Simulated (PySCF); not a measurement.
Run times of cluster calculations

Single jobs in PySCF with density fitting, those on clusters of several parts including the runs of the parts alone, on shared hosts, each launched as `OMP_NUM_THREADS=1 python cluster_run.py task.json out`; times are rough.

```json
{"system (of a reaction: its main species)": "aluminium trifluoride and acetonitrile", "parts or species": "2", "job": "core levels, SCAN, 3 core holes", "basis functions": "159", "threads × CPU": "1 × Arm Neoverse N1", "wall time": "50 s", "peak memory (GiB)": "0.49"}
{"system (of a reaction: its main species)": "SiGeH6S", "parts or species": "4", "job": "reaction energy, RI-MP2/def2-TZVPD", "basis functions": "197", "threads × CPU": "1 × Arm Neoverse N1", "wall time": "10 s", "peak memory (GiB)": "0.55"}
{"system (of a reaction: its main species)": "Ga+ and formate", "parts or species": "2", "job": "spin-spin couplings, B3LYP/pcJ-1, pcSseg-1 on Ga", "basis functions": "132", "threads × CPU": "1 × Arm Neoverse N1", "wall time": "19 s", "peak memory (GiB)": "0.86"}
{"system (of a reaction: its main species)": "MgAlH4NO", "parts or species": "4", "job": "reaction energy, PBE0-D3(BJ)/def2-TZVPD", "basis functions": "191", "threads × CPU": "1 × Arm Neoverse N1", "wall time": "19 s", "peak memory (GiB)": "0.59"}
{"system (of a reaction: its main species)": "MgSiH4O2", "parts or species": "4", "job": "reaction energy, RI-MP2/def2-TZVPD", "basis functions": "194", "threads × CPU": "1 × Arm Neoverse N1", "wall time": "8.5 s", "peak memory (GiB)": "0.49"}
```

| system (of a reaction: its main species) | parts or species | job | basis functions | threads × CPU |
| --- | --- | --- | --- | --- |
| Ga+ and hydroxide | 2 | spin-spin couplings, B3LYP/pcJ-1, pcSseg-1 on Ga | 78 | 1 × Arm Neoverse N1 |
| Be2+, hydroxide and ammonia | 3 | interaction energy with counterpoise and decomposition, PBE0-D3(BJ)/def2-TZVPD | 135 | 1 × Arm Neoverse N1 |
| hydrogen sulfide and methylamine | 2 | interaction energy with counterpoise and decomposition, wB97M-D3(BJ)/def2-TZVPD | 183 | 1 × Arm Neoverse N1 |

Problem. Estimate wall time and peak memory of the jobs in the second table.

Solution. Ga+ and hydroxide, spin-spin couplings: 3.8 s, 0.38 GiB; Be2+, hydroxide and ammonia, interaction energy with counterpoise and decomposition: 10 s, 0.49 GiB; hydrogen sulfide and methylamine, interaction energy with counterpoise and decomposition: 56 s, 0.63 GiB.
